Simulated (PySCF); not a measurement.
This PySCF input asks for the NMR shieldings of SMILES C([C@H](C)N)F, C3H8FN; the geometry comes from GFN2-xTB, dihedral held.

```python
import basis_set_exchange as bse
import numpy as np
from pyscf import gto, dft
from pyscf.prop import nmr

atoms = """
C    -1.071006   -0.730932   -0.360685
C    -0.001690   -0.022859    0.481749
N    -0.210061    1.414888    0.576392
C     1.399968   -0.235126   -0.116506
F     1.483055   -1.393993   -0.847040
H    -2.055798   -0.559786    0.070156
H    -0.886195   -1.800724   -0.395452
H    -1.060518   -0.346170   -1.379291
H    -0.027656   -0.425645    1.499789
H    -1.062288    1.612151    1.088564
H    -0.311087    1.812323   -0.352403
H     1.632842    0.581270   -0.808714
H     2.167481   -0.285459    0.658933
"""
names = dict.fromkeys(["C", "N", "F", "H"], "pcSseg-1")
basis = {el: gto.basis.parse(bse.get_basis(n, elements=[el], fmt="nwchem")) for el, n in names.items()}
mol = gto.M(atom=atoms, basis=basis, charge=0, verbose=0)
mf = dft.RKS(mol, xc="PBE0")
mf.grids.level = 2
mf.grids.alignment = dft.numint.BLKSIZE   # the property module wants whole blocks of grid points
mf.conv_tol = 1e-9
mf.kernel()

calc = nmr.RKS(mf)   # GIAO
C = mf.mo_coeff
Co = C[:, mf.mo_occ > 0]
resp = mf.gen_response(singlet=True, hermi=2)
def vind(x):   # induced exchange potential for any number of trial vectors
    d = np.einsum("pi,xij,qj->xpq", C, 2 * x.reshape(-1, C.shape[1], Co.shape[1]), Co, optimize=True)
    return np.einsum("xpq,pi,qj->xij", resp(d - d.transpose(0, 2, 1)), C, Co, optimize=True).ravel()
mo1, _ = nmr.rhf.solve_mo1(calc, with_cphf=vind)
sigma = calc.kernel(mo1)
for i, s in enumerate(sigma):   # ppm
    w = np.linalg.eigvalsh((s + s.T) / 2)
    print("%2d %-2s iso %8.1f  s11 %8.1f  s22 %8.1f  s33 %8.1f" % (i, mol.atom_pure_symbol(i), w.mean(), *w))
```

Question: What does it print?

Answer: 
```
 0 C  iso    160.6  s11    144.4  s22    154.1  s33    183.1
 1 C  iso    135.6  s11    116.1  s22    137.4  s33    153.4
 2 N  iso    213.1  s11    175.1  s22    224.9  s33    239.4
 3 C  iso     97.4  s11     61.5  s22     80.7  s33    150.1
 4 F  iso    421.3  s11    382.5  s22    400.7  s33    480.7
 5 H  iso     30.7  s11     27.4  s22     28.5  s33     36.2
 6 H  iso     30.1  s11     25.2  s22     28.5  s33     36.5
 7 H  iso     30.9  s11     28.1  s22     29.0  s33     35.7
 8 H  iso     28.6  s11     25.7  s22     26.6  s33     33.4
 9 H  iso     30.9  s11     24.4  s22     27.8  s33     40.6
10 H  iso     31.8  s11     25.9  s22     29.9  s33     39.5
11 H  iso     27.8  s11     23.0  s22     29.1  s33     31.1
12 H  iso     26.6  s11     22.8  s22     27.1  s33     30.1
```

These numbers come from an equivalent density-fitted implementation of the same equations, which agrees with the script to about 0.01 ppm for H and up to a few tenths of a ppm for heavy atoms, so last digits may differ.

The geometry is no minimum: GFN2-xTB, dihedral held.

Size and cost of the density-fitted run: 125 basis functions, of the order of 7 core-seconds.
